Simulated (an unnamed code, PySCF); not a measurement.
System: rubidium atom, Rb (charge 0, doublet).

Quantity: ionisation energy (to the singlet state of charge +1; each state is the SCF solution reached for its spin), in eV. Valence correlation only, unless marked. UHF or UKS for open shells. Spin-orbit coupling is left out. Frozen are the shells of the preceding noble gas and the d and f shells that filled before the atom's block. The outer core of K, Ca and their heavier congeners is not correlated, a term that matters for these elements. In def2 rows, elements after Kr have scalar-relativistic effective core potentials. Basis-set limits of correlation are two-point, X^-3; Hartree-Fock from the larger set. The bracket is a focal-point correction in the basis named.

| level | program | ionisation energy (eV) |
|---|---|---|
| HF/def2-SVPD | unnamed code | 3.81 |
| HF/def2-TZVPPD | unnamed code | 3.80 |
| HF/def2-QZVPPD | unnamed code | 3.80 |
| SVWN5/def2-TZVPD | unnamed code | 4.40 |
| r2SCAN/def2-TZVPD | unnamed code | 4.09 |
| PBE0/def2-TZVPD | unnamed code | 4.20 |
| BHLYP/def2-TZVPD | unnamed code | 4.15 |
| wB97X-V/def2-TZVPD | unnamed code | 4.01 |
| MP2/def2-TZVPPD | unnamed code | 3.80 |
| RI-MP2/def2-TZVPPD | unnamed code | 3.80 |
| RI-MP2/def2-QZVPPD | unnamed code | 3.80 |
| RI-MP2/CBS(def2-TZVPPD,def2-QZVPPD) | unnamed code | 3.80 |
| SCS-MP2/def2-SVPD | unnamed code | 3.81 |
| SCS-MP2/def2-TZVPPD | unnamed code | 3.80 |
| SCS-MP2/def2-QZVPPD | unnamed code | 3.80 |
| CCSD/def2-QZVPPD | unnamed code | 3.80 |
| CCSD(T)/def2-SVPD | unnamed code | 3.81 |
| CCSD(T)/def2-TZVPPD | unnamed code | 3.80 |
| RI-MP2/CBS(def2-TZVPPD,def2-QZVPPD)+[CCSD(T)-MP2]/def2-QZVPPD | unnamed code | 3.80 |
| CCSD(T)/CBS(def2-TZVPPD,def2-QZVPPD) | unnamed code | 3.80 |

For comparison, minus the highest occupied orbital energy (PySCF): 3.04 eV at MN15/def2-TZVPD, 2.52 eV at TPSSh/def2-TZVPD, 2.84 eV at PW6B95/def2-TZVPD.

The unnamed code is a program for electronic structure.
